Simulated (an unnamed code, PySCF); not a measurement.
Reaction: BeH (SMILES [BeH], doublet) → BeH+ (parent SMILES [BeH], singlet) + e-
Each species at its own B3LYP-D3(BJ)/def2-TZVP minimum (unnamed code).

Wanted: adiabatic ionisation energy (0 K, zero-point energies from PySCF's Hessians at B3LYP-D3(BJ)/def2-TZVP), in eV. Radicals and triplets start from unrestricted determinants; spin-orbit coupling is neglected. Cores are frozen in correlated methods. No relativity. CBS(X,Y): correlation extrapolated as X^-3, Hartree-Fock from the larger set. A bracket is a step between two methods taken in the basis named. Double hybrids freeze cores in their MP2 part. Full CI freezes restricted core orbitals, also for open shells; the composite that ends in it estimates full CI at the basis-set limit. Where a partner has so few electrons that a lower coupled-cluster level is exact, that level stands in.

Measured: 8.21 eV (CCCBDB table in ASE).

Q: What does PBE/def2-TZVPD (unnamed code) give here, and how do the other levels compare?

A: PBE gives 8.43 eV, 0.22 eV above it. Differences of the others from the measured value: PBE0/def2-TZVPD (unnamed code) 0.23; wB97M-V/def2-TZVPD (unnamed code) -0.13; B2PLYP/def2-TZVPD (unnamed code) 0.12; CCSD(T)/CBS(def2-TZVPP,def2-QZVPP) (unnamed code) 0.09; CCSD(T)/CBS(def2-TZVPP,def2-QZVPP) + [FCI - CCSD(T)]/def2-QZVPP (unnamed code) 0.09 eV. The last of these estimates full CI at the basis-set limit, and 0.09 eV is more than frozen cores and missing relativity should cause in so light a molecule. The measured value is therefore itself in doubt, and doesn't settle which functional is nearest.
